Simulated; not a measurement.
Wurtzite MgTe, treated with r²SCAN+SOC (plane waves, PAW).

Numerical settings: plane-wave cutoff 560 eV, 12×12×6 k mesh (along the axes of the cell as run), Fermi–Dirac smearing 0.01 eV, PAW data made under PBE.

Properties against volume (c/a stays at 1.629):

Shape and atoms are relaxed at each volume.

| V (Å³/atom) | P (GPa) | direct gap at Γ (eV) |
|---|---|---|
| 32.477 | 1.64 | 3.103 |
| 33.154 | 0.77 | 3.001 |
| 33.830 | -0.01 | 2.903 |
| 34.507 | -0.72 | 2.808 |
| 35.184 | -1.36 | 2.716 |

A straight line through the gaps at Γ against ln V gives a volume deformation potential dE_g(Γ)/d ln V of -4.8 eV: the gap at Γ widens under compression.
